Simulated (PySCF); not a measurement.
# One shape, several levels: CHCl2F (dichlorofluoromethane)

Wanted: a comparison of 6 runs (HF/STO-3G, HF/3-21G, B3LYP/def2-SVPD, PBE/def2-SVPD, PBE0/def2-SVPD, revPBE/def2-SVPD) of CHCl2F (dichlorofluoromethane). 

The calculation is run with PySCF 2.14.0.

2 further runs of the same task are left out: 2 set aside as unsound or not needed. Runs told in other sessions of the task aren't counted.

**1. The structure to begin with**

CHCl2F has 5 atoms, charge 0, and is taken as a singlet. SMILES: `FC(Cl)Cl`. The F1–C2 distance was set to 2.011 Å, away from the relaxed value. At this shape a bond of the SMILES string is far longer than usual.

Bond lengths: C2–Cl3 1.759 Å, C2–Cl4 1.759 Å, C2–H5 1.088 Å. Angles: Cl3–C2–Cl4 111.6°, Cl3–C2–H5 108.4°, Cl4–C2–H5 108.4°. A long bond or contact: F1–C2 2.011 Å.

**2. A single-point energy at HF/STO-3G (run 1)**

The input, geometry.xyz:

```xyz
5
CHCl2F
F     -0.889116     0.149051     1.830283
C      0.006400     0.099400     0.030700
Cl     1.459900    -0.886800     0.126900
Cl    -1.120400    -0.525200    -1.167100
H      0.294600     1.106400    -0.262500
```

The input, calc.py:

```python
from pyscf import gto

mol = gto.Mole()
mol.atom = 'geometry.xyz'
mol.spin = 0
mol.max_memory = 1860
mol.verbose = 3
mol.basis = 'sto-3g'
mol.build()

mf = mol.RHF()
mf.conv_tol = 1e-10
mf.kernel()
if not mf.converged:
    mf = mf.newton().run(mf.mo_coeff, mf.mo_occ)

e_final = mf.e_tot
print('Final energy', e_final)
```

On the command line:

```bash
$ OMP_NUM_THREADS=1 python calc.py
```

The program printed:

```text
converged SCF energy = -1044.98779521587
Final energy -1044.9877952158745
```

Wall time 0.44 s (1 thread of AMD EPYC 9R45 (Zen 5), shared host); peak memory 0.12 GiB.

**3. The energy at HF/3-21G (run 2)**

The input, job.py:

```python
from pyscf import gto, scf

mol = gto.M(
    atom=[
    ('F', (-0.889116, 0.149051, 1.830283)),
    ('C', (0.006400, 0.099400, 0.030700)),
    ('Cl', (1.459900, -0.886800, 0.126900)),
    ('Cl', (-1.120400, -0.525200, -1.167100)),
    ('H', (0.294600, 1.106400, -0.262500)),
],
    basis='3-21g',
    max_memory=1860,
    verbose=3,
    spin=0,
)

myscf = scf.RHF(mol)
myscf.conv_tol = 1e-10
myscf.kernel()
if not myscf.converged:
    myscf = myscf.newton().run(myscf.mo_coeff, myscf.mo_occ)

energy = myscf.e_tot
print('E(%s) = %.9f' % ('HF', energy))
```

On the command line:

```bash
$ OMP_NUM_THREADS=1 python job.py
```

The program printed:

```text
converged SCF energy = -1051.5611124075
E(HF) = -1051.561112407
```

Run time: 0.4 s. Hardware: 1 thread of AMD EPYC 9R45 (Zen 5), shared host; peak memory 0.1 GiB.

Runs 3 to 5 aren't shown in full; the table further down has their settings and results.

**4. A single-point energy at revPBE/def2-SVPD (run 6)**

The input, run.py:

```python
from pyscf import gto, dft

system = gto.M(
    atom='''
F     -1.680186     0.281666     3.458734
C      0.012094     0.187839     0.058015
Cl     2.758811    -1.675809     0.239806
Cl    -2.117249    -0.992484    -2.205499
H      0.556713     2.090793    -0.496053
''',
    basis='def2-svpd',
    max_memory=1860,
    unit='bohr',
    verbose=4,
)

mf = dft.RKS(system)
mf.xc = 'revpbe'
mf.conv_tol = 1e-10
mf.grids.level = 5
mf.kernel()
if not mf.converged:
    mf = mf.newton().run(mf.mo_coeff, mf.mo_occ)

e_tot = mf.e_tot
print('E = %.10f Eh' % e_tot)
```

On the command line:

```bash
$ OMP_NUM_THREADS=1 python run.py
```

The program printed:

```text
PySCF version 2.14.0

[... 83 lines left out ...]
converged SCF energy = -1058.27866495093
E = -1058.2786649509 Eh
```

Wall time 8.1 s (1 thread of AMD EPYC 9R45 (Zen 5), shared host); peak memory 0.54 GiB.

**5. The series**

```
run             level  integration grid   energy (Eh)  dipole moment (D)  HOMO energy (eV)  LUMO energy (eV)  wall time
  1         HF/STO-3G                 –  -1044.987795               1.60             -9.73              3.62     0.44 s
  2          HF/3-21G                 –  -1051.561112               3.18            -12.52              0.83      0.4 s
  3   B3LYP/def2-SVPD                 5  -1058.501530               3.88             -9.52             -4.21      7.8 s
  4     PBE/def2-SVPD                 5  -1057.971297               3.73             -7.82             -4.88      8.1 s
  5    PBE0/def2-SVPD                 5  -1058.023797               3.85             -9.85             -3.98      7.5 s
  6  revPBE/def2-SVPD                 5  -1058.278665               3.70             -7.76             -4.81      8.1 s
```

**6. Outcome**

| quantity | value |
| --- | --- |
| run 6: total energy | -1058.27866 Eh |
| run 6: dipole moment | 3.70 D |
| run 6: HOMO energy | -7.76 eV |
| run 6: LUMO energy | -4.81 eV |
| run 6: HOMO–LUMO gap | 2.95 eV |

The dipole moment (its size) runs from 1.60 D (HF/STO-3G) to 3.88 D (B3LYP/def2-SVPD). The two ends differ in method and basis. The HOMO–LUMO gap runs from 2.94 eV (PBE/def2-SVPD) to 13.35 eV (HF/STO-3G). Totals of different functionals can't be ranked against each other. In run 1 the basis is minimal, so the values are rough. In all runs a closed-shell determinant meets a far-stretched bond; if it breaks into open shells, such a determinant describes it badly, and no broken-symmetry solution was shown. All runs together took 32 s, the longest 8.1 s.
